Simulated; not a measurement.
Input file:

```yaml
crystal:
  periodic: [false, false, false]
  atoms:
    - {symbol: Si, position_ang: [0.000000, 0.000000, 0.000000]}
    - {symbol: N, position_ang: [0.000000, 0.000000, 1.563809]}
basis:
  gaussian: {orbitals: cc-pVTZ}
magnetization: {spin_polarized: false, initial_magnetization: 3}
correlation: {method: ccsdt_q, electrons: outside_noble_gas}
```

```sh
$ dft run in.yaml --threads 1 --pin off --events-out ev --progress --plain --max-ram 2393MiB
```

Task: Roughly how long does this take on 1 thread of Arm Neoverse V1, shared host, and how much host memory?

Result: 2.3 min wall and 0.75 GiB.

```
749 factors; integrals over basis functions are off by at most 1.8e-7 eV
mean field evaluation 1: about -9337.0842 eV, gradient 1.7e1 eV
mean field evaluation 2: about -9337.2158 eV, gradient 1.7e1 eV
mean field evaluation 4: about -9338.3748 eV, gradient 3.1e0 eV
mean field evaluation 8: about -9338.5073 eV, gradient 1.3e0 eV
mean field evaluation 16: about -9338.6567 eV, gradient 3.7e-4 eV
mean field evaluation 32: about -9339.1110 eV, gradient 4.3e-1 eV
mean field evaluation 64: about -9339.2621 eV, gradient 6.8e-2 eV
mean field evaluation 96: about -9338.6567 eV, gradient 3.9e-4 eV
mean field evaluation 128: about -9336.5129 eV, gradient 2.3e-5 eV
mean field evaluation 160: about -9332.7690 eV, gradient 2.8e1 eV
...
cycle  27  -7.52110137 eV  change    1.9e-6 eV  update   8.8e-7
cycle  28  -7.52110087 eV  change    5.0e-7 eV  update   6.1e-7
cycle  29  -7.52110088 eV  change   -1.4e-8 eV  update   4.4e-7
cycle  30  -7.52110068 eV  change    2.1e-7 eV  update   2.8e-7
cycle  31  -7.52110092 eV  change   -2.4e-7 eV  update   2.9e-7
cycle  32  -7.52110130 eV  change   -3.9e-7 eV  update   2.5e-7
cycle  33  -7.52110157 eV  change   -2.7e-7 eV  update   2.1e-7
cycle  34  -7.52110180 eV  change   -2.2e-7 eV  update   1.7e-7
cycle  35  -7.52110204 eV  change   -2.5e-7 eV  update   1.4e-7
cycle  36  -7.52110222 eV  change   -1.7e-7 eV  update   1.3e-7
perturbative correction -0.13810215 eV, -0.0050751605 hartree
WARN: these amplitudes may be one of several solutions (largest doubles amplitude 0.54, level shift 0.00 eV)
Total energy: -9346.77160722 eV, -343.4875210961 hartree
```
